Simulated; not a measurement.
Born–Oppenheimer molecular dynamics of BH3O (5 atoms, charge 0, multiplicity 1). It starts from a relaxed structure.

These are results of RKS PBE0-D4/def2-TZVP, not measurements.

```
ensemble                      : NVE (velocity Verlet)
time step                     : 1 fs
steps asked                   : 100
starting velocities drawn for : 50 K
masses                        : H 10 u
seed                          : 341607
```

Frames 5 fs apart, positions in Å, forces in eV/Å.

Velocities at 40.0 fs (Å/ps):

```
B -2.18 0.74 -3.20
H 0.27 -0.09 1.72
O 1.37 -0.38 -1.04
H 0.00 -0.08 1.19
H -0.11 -0.03 2.22
```

```xyz
5
Properties=species:S:1:pos:R:3:forces:R:3 time_fs=40.0 energy_less_start_eV=0.003 T=42
B -0.040 -0.070 -0.074 0.03 -0.02 0.18
H 0.112 -0.141 1.121 0.09 -0.02 -0.12
O 0.944 -0.373 -0.941 0.12 -0.02 0.01
H 1.772 -0.640 -0.530 -0.09 0.01 0.02
H -1.076 0.274 -0.546 -0.15 0.04 -0.09
5
Properties=species:S:1:pos:R:3:forces:R:3 time_fs=45.0 energy_less_start_eV=0.014 T=15
B -0.048 -0.067 -0.086 0.64 -0.22 0.61
H 0.115 -0.141 1.126 0.02 0.01 -0.49
O 0.951 -0.375 -0.946 -0.27 0.10 0.09
H 1.771 -0.640 -0.524 -0.02 -0.01 0.07
H -1.080 0.275 -0.537 -0.37 0.12 -0.28
5
Properties=species:S:1:pos:R:3:forces:R:3 time_fs=50.0 energy_less_start_eV=0.008 T=31
B -0.043 -0.069 -0.085 0.29 -0.10 0.33
H 0.117 -0.142 1.121 0.06 -0.01 -0.37
O 0.954 -0.375 -0.949 -0.27 0.10 0.20
H 1.770 -0.640 -0.516 -0.03 0.00 0.01
H -1.091 0.278 -0.534 -0.05 0.01 -0.17
5
Properties=species:S:1:pos:R:3:forces:R:3 time_fs=55.0 energy_less_start_eV=0.009 T=27
B -0.033 -0.072 -0.078 -0.48 0.17 -0.29
H 0.122 -0.142 1.107 0.15 -0.05 0.09
O 0.954 -0.374 -0.950 -0.01 0.00 0.26
H 1.767 -0.641 -0.508 -0.09 0.02 -0.10
H -1.103 0.281 -0.535 0.42 -0.14 0.05
5
Properties=species:S:1:pos:R:3:forces:R:3 time_fs=60.0 energy_less_start_eV=0.012 T=18
B -0.032 -0.072 -0.077 -0.65 0.23 -0.52
H 0.129 -0.144 1.094 0.15 -0.06 0.38
O 0.953 -0.373 -0.947 0.03 -0.01 0.13
H 1.763 -0.641 -0.502 -0.02 0.01 -0.09
H -1.106 0.282 -0.535 0.49 -0.16 0.09
5
Properties=species:S:1:pos:R:3:forces:R:3 time_fs=65.0 energy_less_start_eV=0.004 T=41
B -0.044 -0.068 -0.086 0.02 0.00 -0.01
H 0.141 -0.148 1.091 0.01 -0.01 0.21
O 0.952 -0.372 -0.942 -0.16 0.05 -0.12
H 1.758 -0.640 -0.498 0.08 -0.02 0.03
H -1.098 0.278 -0.534 0.05 -0.01 -0.11
5
Properties=species:S:1:pos:R:3:forces:R:3 time_fs=70.0 energy_less_start_eV=0.014 T=15
B -0.056 -0.064 -0.095 0.72 -0.24 0.61
H 0.152 -0.151 1.091 -0.15 0.05 -0.06
O 0.949 -0.371 -0.938 -0.12 0.04 -0.26
H 1.755 -0.641 -0.494 0.00 0.00 0.03
H -1.089 0.275 -0.535 -0.45 0.15 -0.32
5
Properties=species:S:1:pos:R:3:forces:R:3 time_fs=75.0 energy_less_start_eV=0.010 T=26
B -0.054 -0.064 -0.092 0.44 -0.15 0.51
H 0.160 -0.153 1.092 -0.17 0.05 -0.02
O 0.945 -0.369 -0.939 0.19 -0.07 -0.20
H 1.752 -0.641 -0.489 -0.14 0.06 -0.09
H -1.089 0.274 -0.543 -0.32 0.11 -0.20
5
Properties=species:S:1:pos:R:3:forces:R:3 time_fs=80.0 energy_less_start_eV=0.007 T=32
B -0.043 -0.068 -0.078 -0.34 0.11 -0.25
H 0.164 -0.155 1.092 -0.08 0.02 0.27
O 0.943 -0.368 -0.942 0.23 -0.09 -0.03
H 1.746 -0.639 -0.486 -0.02 0.02 -0.14
H -1.097 0.276 -0.555 0.21 -0.06 0.15
5
Properties=species:S:1:pos:R:3:forces:R:3 time_fs=85.0 energy_less_start_eV=0.016 T=10
B -0.038 -0.069 -0.070 -0.55 0.18 -0.70
H 0.166 -0.155 1.098 -0.05 0.01 0.31
O 0.944 -0.368 -0.946 -0.10 0.02 0.11
H 1.740 -0.638 -0.486 0.25 -0.07 -0.06
H -1.100 0.277 -0.564 0.45 -0.14 0.34
5
Properties=species:S:1:pos:R:3:forces:R:3 time_fs=90.0 energy_less_start_eV=0.008 T=28
B -0.044 -0.067 -0.075 -0.08 0.02 -0.23
H 0.166 -0.156 1.110 -0.14 0.05 -0.12
O 0.944 -0.367 -0.948 -0.22 0.06 0.15
H 1.739 -0.638 -0.488 0.25 -0.07 -0.03
H -1.093 0.275 -0.566 0.19 -0.05 0.23
5
Properties=species:S:1:pos:R:3:forces:R:3 time_fs=95.0 energy_less_start_eV=0.013 T=16
B -0.052 -0.064 -0.085 0.48 -0.17 0.52
H 0.164 -0.155 1.120 -0.23 0.08 -0.51
O 0.941 -0.367 -0.948 0.06 -0.04 0.14
H 1.744 -0.639 -0.491 -0.04 0.03 -0.13
H -1.082 0.272 -0.562 -0.27 0.10 -0.02
```

Of the whole run (100 fs, mean temperature of the second half 24 K): The conserved energy stayed within 0.033 meV per atom of its start (net change 0.024 meV per atom), so the integration is sound. Over the second half the temperature averaged 0.48 of the 50 K drawn at the start: a run that starts near a minimum puts about half its kinetic energy into the potential. A run of 0.1 ps of so small a system gives no equilibrium averages.

The run took 100 s on 1 thread of Arm Neoverse V1, with other jobs on the host, peak memory 0.1 GiB.
